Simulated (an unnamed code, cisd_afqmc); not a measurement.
System: CH4S, charge 0, singlet. CH4S (methanethiol, SMILES CS).
B3LYP-D3(BJ)/def2-TZVP minimum from the unnamed code:
```xyz
6

C     -0.0402     1.1565     0.0077
S     -0.0524    -0.6664    -0.0048
H      1.2792    -0.8404     0.0008
H     -1.0838     1.4664     0.0045
H      0.4371     1.5427     0.9058
H      0.4463     1.5550    -0.8800
```

Atomisation energy term by term, kcal/mol (programs: unnamed code, cisd_afqmc). Radicals and triplets start from unrestricted determinants; spin-orbit coupling is neglected. Cores are frozen in correlated methods. Rows without X2C or -DK are non-relativistic. The Monte Carlo rows (phaseless AFQMC, CISD trial, step 0.005/hartree) carry one-sigma bars that omit the constraint's bias. Outlying blocks are dropped, and bars are widened where a walk drifts. Over all cases where full CI ran beside it in this data, AFQMC minus full CI had a median of +0.1 mEh and passed +0.4 mEh in a tenth of the cases. CBS(X,Y): correlation extrapolated as X^-3, Hartree-Fock from the larger set (Q,5: extrapolated as (X+1)exp(-9√X)). A bracket is a step between two methods taken in the basis named. '+ core + X2C': CCSD(T) terms for core correlation (cc-pwCVTZ, 1s frozen past Ne) and scalar relativity (cc-pVTZ-DK). Where a partner has so few electrons that a lower coupled-cluster level is exact, that level stands in.

```csv
term,basis,kcal/mol
Hartree-Fock,"CBS(cc-pV(Q+d)Z,cc-pV(5+d)Z)",351.18
CCSD correlation,"CBS(cc-pV(Q+d)Z,cc-pV(5+d)Z)",116.54
(T),"CBS(cc-pV(Q+d)Z,cc-pV(5+d)Z)",6.38
CCSDT(Q) - CCSD(T),cc-pV(D+d)Z,0.31
core correlation,cc-pwCVTZ,1.48
scalar relativity,"X2C, cc-pVTZ-DK",-0.58
minus zero-point energy,"B3LYP-D3(BJ)/def2-TZVP, harmonic",-28.78
sum: D0,,446.5
```

The step beyond CCSD(T) by other levels: AFQMC/CISD in cc-pV(D+d)Z 0.27 ± 0.14; AFQMC/CISD in cc-pV(T+d)Z 0.42 ± 0.19 kcal/mol.
